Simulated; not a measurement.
Consider the formal exchange of groups at a C–C bond: `COC(C)=O` + ethane → `CCC(=O)OC` + CH₄.

Gas-phase electronic energies from the program, PBE0-D4/def2-TZVP geometries. CBS: MP2 limit from def2 TZ/QZ plus the TZ coupled-cluster correction, frozen cores. This one scheme is used for every species. DFT in def2-TZVPP. B3LYP here is the variant with VWN-RPA as its local correlation; programs differ in this. Each species was taken in one conformer, which may not be the lowest.

`COC(C)=O`:

Cartesian coordinates in Å:
```
C 0.207 0.267 -1.814
O -0.052 -0.446 -0.610
C 0.024 0.284 0.514
C -0.265 -0.555 1.720
O 0.291 1.455 0.522
H -0.509 1.079 -1.943
H 1.214 0.687 -1.804
H 0.106 -0.460 -2.617
H -1.266 -0.984 1.643
H -0.190 0.058 2.615
H 0.441 -1.386 1.774
```

`CC`:

Z-matrix (Å, degrees):
```
C
C 1 1.519
H 1 1.093 2 111.4
H 1 1.093 2 111.4 3 120.0
H 1 1.093 2 111.4 3 -120.0
H 2 1.093 1 111.4 3 180.0
H 2 1.093 1 111.4 3 -60.0
H 2 1.093 1 111.4 3 60.0
```

`CCC(=O)OC`:

Z-matrix (Å, degrees):
```
C
C 1 1.514
H 1 1.091 2 110.5
H 1 1.091 2 111.0 3 120.4
H 1 1.091 2 111.0 3 -120.3
C 2 1.503 1 112.9 3 -179.8
H 2 1.095 1 111.6 3 -58.8
H 2 1.094 1 111.7 3 58.9
O 6 1.341 2 111.0 1 -179.2
O 6 1.201 2 125.7 1 0.8
C 9 1.423 6 115.3 2 -179.9
H 11 1.088 9 105.9 6 179.8
H 11 1.091 9 110.7 6 -60.5
H 11 1.091 9 110.7 6 60.1
```

CH₄:

```xyz
5

C     0.000    0.000    0.000
H     0.836    0.374   -0.590
H    -0.931    0.416   -0.385
H     0.128    0.297    1.040
H    -0.033   -1.087   -0.066
```

| level | ΔE (kJ/mol) | difference from CCSD(T)/CBS |
| --- | --- | --- |
| r2SCAN-D4 | -10.3 | -0.1 |
| B97M-V | -10.3 | -0.1 |
| r2SCANh-D4 | -10.1 | 0.1 |
| ωB97X-V | -9.5 | 0.7 |
| ωB97M-V | -10.0 | 0.2 |
| B2PLYP | -7.5 | 2.7 |
| PBE-QIDH | -8.8 | 1.4 |
| r2SCAN | -9.4 | 0.8 |
| PBE0 | -6.6 | 3.6 |
| B3LYP | -5.3 | 4.9 |
| r2SCAN0 | -8.9 | 1.3 |
| CAM-B3LYP | -7.0 | 3.2 |
| CCSD(T)/def2-SVP | -11.4 | -1.2 |
| MP2/def2-TZVPP | -10.9 | -0.7 |
| MP2/def2-QZVPP | -10.8 | -0.6 |
| HF/CBS(def2) | -4.2 | 6.0 |
| CCSD(T)/CBS | -10.2 | 0 |

Largest T1 diagnostic among the species: 0.014.

In def2-TZVPP, CCSD(T) changes the Hartree–Fock value by −5.8 kJ/mol (the triples alone add −1.1 kJ/mol) and MP2 changes it by −6.4 kJ/mol. The D4 term adds −3.7 kJ/mol with B3LYP and −2.2 kJ/mol with PBE0; it sums over pairs of atoms, weighted by their polarisabilities, and B3LYP, whose exchange is more repulsive, gets the larger term.

CCSD(T)/CBS has its own doubt, a few kJ/mol and more with outer-core shells, so smaller differences from it don't rank the levels.

Wall-clock times of runs on species here (5 to 14 atoms): PBE0-D4/def2-TZVPP single point (4 runs), 0.25 to 6.5 s each on 2 to 4 threads; r2SCANh-D4/def2-TZVPP single point (4 runs), 0.7 to 9 s each on 2 to 4 threads; wB97X-V/def2-TZVPP single point (4 runs), 0.75 to 17 s each on 2 to 4 threads; CCSD(T)/def2-TZVPP single point (4 runs), 0.55 s to 2.6 min each on 2 to 4 threads, plus one NVIDIA H100 GPU for one of the runs; MP2/def2-QZVPP single point (2 runs), 14 to 22 s each on 2 to 4 threads, plus one NVIDIA H100 GPU for one of the runs; CCSD(T)/def2-QZVPP single point (2 runs), 4.8 s to 4.8 min each on 2 threads. The processor was Arm Neoverse V1 (where recorded). Some hosts and some GPUs were shared, so the times are rough. The program was a development build.
